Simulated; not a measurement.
**Abstraction of F: NOF + C4H5 → NO + C4H5F**

Species: NOF `O=NF`, singlet; C4H5 (but-2-yn-1-yl radical) `[CH2]C#CC`, doublet; NO (nitric oxide), doublet; C4H5F `CC#CCF`, singlet. A radical takes F: the energy is the difference in strength between the N–F bond broken and the C–F bond made.

Shapes, held fixed at every level: PBE0-D4/def2-TZVP. Programs: an electronic-structure code. Electronic energies: no zero-point or thermal term.

| level | kind | ΔE (kJ/mol) | core time (sum over the molecules) |
| --- | --- | --- | --- |
| HF/def2-SVP | Hartree–Fock | -239.7 | – |
| r2SCAN-D4/def2-TZVPP | meta-GGA | -114.5 | 36 s |
| B3LYP-D4/def2-TZVPP | global hybrid | -144.1 | 32 s |
| PBE0-D4/def2-TZVPP | global hybrid | -146.6 | 28 s |
| r2SCAN0-D4/def2-TZVPP | global hybrid | -149.5 | 40 s |
| wB97M-V/def2-TZVPP | range-separated hybrid | -162.7 | 44 s |
| B2PLYP/def2-TZVPP | double hybrid | -158.7 | 26 s |

B2PLYP/def2-TZVPP gives ΔE = -158.7 kJ/mol; the levels span -239.7 to -114.5. The median of the levels is -149.5. No measured value is set beside it here. Spin contamination: C4H5 (⟨S²⟩ up to 0.94). Open shells run unrestricted. Core time is wall time times threads, on shared x86 and Arm servers, and rough.

Timing: 31 timed runs behind this (inputs of 2 to 10 atoms) took 0.4 s to 4.5 min of wall time each (median 2.8 s), on 2 threads of AMD EPYC 7R13 (where recorded). Some hosts were shared, and the program was a development build.
